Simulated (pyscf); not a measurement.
F–CH(F)–CH₂–CH(Cl)–Cl → H₃C–CH(Cl)–Cl + difluorocarbene (F–C:–F) [singlet], a 1,1-elimination (singlet surface; C–C, C–H broken, C–H formed). Structures and frequencies: ωB97X-D3(BJ)/def2-SVP in PySCF. Energies in kcal/mol from the reactant's lowest minimum found.

Small-basis levels: PySCF, no dispersion term, spherical d functions. 

Q: In single points HF/STO-3G puts the saddle at 166.5 kcal/mol and the reaction energy at +53.1 kcal/mol. Should these be trusted to within a few kcal/mol? Compare with ωB97M-D3(BJ)/def2-TZVP.

A: ωB97M-D3(BJ)/def2-TZVP gives ΔE‡ = 126.8 kcal/mol and ΔE = +57.0 kcal/mol. HF/STO-3G lies 39.6 kcal/mol over it in the barrier and 3.9 kcal/mol under it in the reaction energy, so on this step it does not hold to within 3.0 kcal/mol. ωB97M-D3(BJ)/def2-TZVP has limits of its own. On the reactant side the descent ends in a point that may be a rotor saddle (no frequency run), 5.9 kcal/mol over the lowest minimum found and 123.1 kcal/mol under the saddle at ωB97X-D3(BJ)/def2-TZVP. At ωB97X-D3(BJ)/def2-TZVP the barrier from the zero used here is 129.0 kcal/mol. The same reactants have a lower exit, to F–C•(F)–CH₂–CH(Cl)–Cl + H• (no saddle counted: cutting one bond costs +108.6 kcal/mol at ωB97M-D3(BJ)/def2-TZVP, against +126.8 kcal/mol here). One saddle was located; it need not be the lowest between these sides.
